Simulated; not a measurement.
Program: an electronic-structure code. Geometries: PBE0-D4/def2-TZVP. ΔE: electronic, gas phase. CCSD(T)/CBS adds triple-zeta CCSD(T) − MP2 to the extrapolated MP2 energy (def2 sets, frozen cores). This one scheme is used for every species. Functionals use def2-TZVPP. Each species was taken in one conformer, which may not be the lowest.

`CCC(C)S` + propane → `CC(C)C(C)S` + ethane  (formal exchange of groups at a C–C bond)

| level | ΔE (kJ/mol) |
| --- | --- |
| RPA@PBE/def2-TZVPP | -1.4 |
| SCS-MP2/def2-TZVPP | -0.7 |
| CCSD/def2-TZVPP | 0.6 |
| SCS-MP2/def2-QZVPP | -0.6 |

(1) What does CCSD(T)/CBS give? (Estimate.)

Largest T1 diagnostic among the species: 0.009.

## Answers

(1) Computed: -1.3 kJ/mol. The listed levels differ from it by -0.1, 0.6, 1.9, 0.7 kJ/mol.

Leaving LDA and LC-ωPBE aside and taking each functional with its dispersion term where it has one, the values, not all of them listed here, spread over 3.7 kJ/mol, from revPBE-D4 to B2PLYP. LDA lies −7.3 kJ/mol from PBE without D4. In def2-TZVPP, CCSD(T) changes the Hartree–Fock value by −12.2 kJ/mol (the triples alone add −2.1 kJ/mol) and MP2 changes it by −14.4 kJ/mol.

CCSD(T)/CBS has its own doubt, a few kJ/mol and more with outer-core shells, so smaller differences from it don't rank the levels.

Wall-clock times of runs on species here (8 to 18 atoms): revPBE-D4/def2-TZVPP single point (4 runs), 0.6 to 10 s each on 2 to 4 threads, plus one NVIDIA H100 GPU for one of the runs; CCSD(T)/def2-QZVPP single point, 4.8 min on 2 threads. They ran on AMD EPYC 7R13 or Intel Xeon (where recorded). Some hosts and some GPUs were shared, so the times are rough. The program was a development build.
